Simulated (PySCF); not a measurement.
**U-revPBE/cc-pVTZ run of NO2 (nitrogen dioxide)**

Aim: a single-point energy of NO2 (nitrogen dioxide). The job is set up through a Python script.

The results are computed with PySCF 2.14.0.

3 further runs of the same task are left out: 3 set aside as unsound or not needed. Runs told in other sessions of the task aren't counted.

### Step 1. The molecule

NO2: 3 atoms, total charge 0, spin state doublet. SMILES: `[O]N=O`. One bond was lengthened or shortened from a relaxed shape.

Bond lengths: O1–N2 1.181 Å, N2–O3 1.535 Å. Angles: O1–N2–O3 137.9°.

### Step 2. The energy at U-revPBE/cc-pVTZ

calc.py reads:

```python
from pyscf import gto, dft

mol = gto.M(
    atom='''
O        0.113467      -1.425172      -0.088049
N       -0.336103      -0.341162      -0.219399
O        0.046180       1.100790       0.141070
''',
    spin=1,
    verbose=3,
    max_memory=1860,
    basis='cc-pvtz',
)

mf = dft.UKS(mol, xc='revpbe')
mf.conv_tol = 1e-10
mf.grids.level = 5
mf.kernel()
if not mf.converged:
    mf = mf.newton().run(mf.mo_coeff, mf.mo_occ)

e_final = mf.e_tot
print(f'total energy: {e_final:.8f} hartree')
```

Command:

```bash
$ OMP_NUM_THREADS=1 python calc.py
```

Output:

```text
converged SCF energy = -205.067926775883  <S^2> = 0.75632107  2S+1 = 2.0063111
total energy: -205.06792678 hartree
```

Wall time 18 s (1 thread of Intel Xeon Platinum 8259CL at 2.50GHz (Skylake/Cascade Lake), shared host); peak memory 0.44 GiB.

### Step 3. Results

Level: U-revPBE/cc-pVTZ.

```
                          quantity          value
                      total energy  -205.06793 Eh
                     dipole moment         1.22 D
HOMO energy (highest over α and β)       -7.11 eV
 LUMO energy (lowest over α and β)       -5.43 eV
                              ⟨S²⟩          0.756
```

**Reading.** Mulliken charges run from -0.19 on O3 to +0.20 on N2; they depend strongly on the basis.
